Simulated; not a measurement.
in.yaml

```yaml
crystal:
  periodic: [false, false, false]
  atoms:
    - {symbol: B, position_ang: [0.000000, 0.000000, -0.524525]}
    - {symbol: N, position_ang: [0.000000, 0.000000, -1.923525]}
    - {symbol: N, position_ang: [0.000000, 0.000000, 0.727375]}
    - {symbol: H, position_ang: [0.000000, 0.000000, 1.720675]}
basis:
  gaussian: {orbitals: def2-SVP}
total_charge: 1
magnetization: {spin_polarized: true, initial_magnetization: 1}
hamiltonian: {xc: hf}
accuracy: high
output: {orbitals: {seedname: orbitals}}
```

```sh
$ dft run in.yaml --threads 1 --pin off --events-out ev --progress --plain --max-ram 2393MiB
```

Roughly how long does this take on 1 thread of Arm Neoverse V2, shared host, and how much host memory?

1.8 s wall and 0.2 GiB.

```
953 factors; integrals over basis functions are off by at most 3.5e-9 eV
mean field evaluation 1: about -3627.1745 eV, gradient 3.8e1 eV
mean field evaluation 2: about -3627.3026 eV, gradient 3.8e1 eV
mean field evaluation 4: about -3633.8934 eV, gradient 7.3e0 eV
mean field evaluation 8: about -3634.3993 eV, gradient 9.5e-1 eV
mean field evaluation 16: about -3636.9186 eV, gradient 4.1e-1 eV
mean field evaluation 32: about -3636.9123 eV, gradient 7.4e-1 eV
mean field evaluation 64: about -3636.2696 eV, gradient 5.4e-5 eV
mean field evaluation 96: about -3625.4460 eV, gradient 2.0e1 eV
mean field evaluation 128: about -3636.1982 eV, gradient 1.6e0 eV
mean field evaluation 160: about -3632.6147 eV, gradient 2.1e1 eV
mean field evaluation 192: about -3633.9889 eV, gradient 5.6e-1 eV
mean field evaluation 224: about -3633.9575 eV, gradient 1.3e0 eV
mean field evaluation 256: about -3634.4082 eV, gradient 1.8e-3 eV
mean field evaluation 288: about -3636.4295 eV, gradient 3.4e0 eV
mean field -3636.92022151 eV, -133.6543529476 hartree, gradient 5.1e-8 eV, S^2 1.705599; 7 other end points of the search recorded, 0 dependent functions left out
reference -3636.92022151 eV, -133.6543529476 hartree; 10, 9 occupied and 37, 38 virtual orbitals, 953 factors
Total energy: -3636.92022151 eV, -133.6543529476 hartree
```
